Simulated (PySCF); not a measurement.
Unrelated species, one level of theory. Method: PySCF 2.14.0, density-fitted response routines, TDDFT CAM-B3LYP/def2-SVPD, vertical, gas phase, core orbitals frozen in the response. Geometries: GFN2-xTB; one conformer of each isolated species. Triplets are in the Tamm–Dancoff approximation.

Problem. Rank by computed lowest singlet excitation energy, highest first.
A. `C=C1[Si@@H](O)CC[S@]1=O` (C4H8O2SSi)
B. `O=C1CO[C@@H](CS)[SiH2]1` (C4H8O2SSi)
C. `[Si@@H](OC)(C=C)S` (C3H8OSSi)
D. `N#Cc1ccc(C=O)pc1` (C7H4NOP)
E. `CS` (CH4S)
F. `c1cocn1` (C3H3NO)
G. `C#CC1=C(C#N)OC(C)=P1` (C7H4NOP)
H. `CNC` (C2H7N)

Solution. F (6.49 eV), C (6.12 eV), H (5.93 eV), E (5.44 eV), A (4.92 eV), G (4.73 eV), D (3.42 eV), B (3.18 eV).

```
                 SMILES  S1 (eV)  HOMO (eV)  α (au)  f (S1)  first f ≥ 0.01 (nm)  LUMO (eV)    S1 mainly
                c1cocn1     6.49      -8.71    41.1   0.166                  191       0.87    H→L (96%)
         C=C[Si@H](S)OC     6.12      -8.66    86.6   0.069                  202       0.39    H→L (87%)
                    CNC     5.93      -7.83    36.7   0.002                  174       1.45    H→L (88%)
                     CS     5.44      -8.20    36.0   0.006                  203       0.93    H→L (84%)
C=C1[Si@@H](O)CC[S@]1=O     4.92      -8.36    95.2   0.003                  207       0.02    H→L (89%)
       C#Cc1pc(C)oc1C#N     4.73      -8.41   115.8   0.167                  262      -1.06    H→L (90%)
       N#Cc1ccc(C=O)pc1     3.42      -9.18   114.3   0.001                  294      -2.28  H-1→L (84%)
O=C1CO[C@@H](CS)[SiH2]1     3.18      -8.12    97.9   0.000                  206      -0.44    H→L (92%)
```

H and L stand for HOMO and LUMO.

Mean S1 by what the SMILES shows (count): single bonds only 5.69 eV (2); an aromatic ring 4.88 eV (3); a double or triple bond but no aromatic ring 4.74 eV (3).

- `c1cocn1`: Löwdin shares by element: HOMO carbon 76%, nitrogen 10%; LUMO carbon 40% or more, oxygen 22%, nitrogen 14% (atoms not listed hold the other 24%).
- `C=C[Si@H](S)OC`: Löwdin shares by element: HOMO sulfur 72%, carbon 6% or more, hydrogen 6% or more, silicon 6%; LUMO carbon 58% or more, silicon 12%, sulfur 9% (atoms not listed hold the other 21%).
- `CNC`: Löwdin shares by element: HOMO nitrogen 61%, carbon 20%, hydrogen 5% or more; LUMO carbon 49%, hydrogen 16% or more (atoms not listed hold the other 35%).
- `CS`: Löwdin shares by element: HOMO sulfur 77%, carbon 12%, hydrogen 7% or more; LUMO sulfur 54%, hydrogen 19% or more, carbon 16%.
- `C=C1[Si@@H](O)CC[S@]1=O`: Löwdin shares by element: HOMO oxygen 42% or more, sulfur 29%, carbon 15% or more; LUMO carbon 60% or more, silicon 7%, sulfur 6% (atoms not listed hold the other 26%).
- `C#Cc1pc(C)oc1C#N`: Löwdin shares by element: HOMO carbon 40% or more, phosphorus 14%, nitrogen 10% (atoms not listed hold the other 35%); LUMO carbon 33% or more, nitrogen 13%, oxygen 11% (atoms not listed hold the other 43%).
- `N#Cc1ccc(C=O)pc1`: Löwdin shares by element: HOMO carbon 44% or more, phosphorus 25% (atoms not listed hold the other 31%); LUMO carbon 26% or more, phosphorus 19%, oxygen 12% (atoms not listed hold the other 43%).
- `O=C1CO[C@@H](CS)[SiH2]1`: Löwdin shares by element: HOMO oxygen 48%, carbon 15% or more, silicon 13% (atoms not listed hold the other 24%); LUMO carbon 44% or more, oxygen 28% or more, silicon 12% (atoms not listed hold the other 15%).

Run times: 8 timed runs behind this (TDDFT CAM-B3LYP/def2-SVPD; inputs of 6 to 16 atoms) took 2.3 s to 2.5 min of wall time each (median 63 s), on one thread of various Arm Neoverse and Intel Xeon processors (where recorded). Some hosts were shared, so the times are rough.
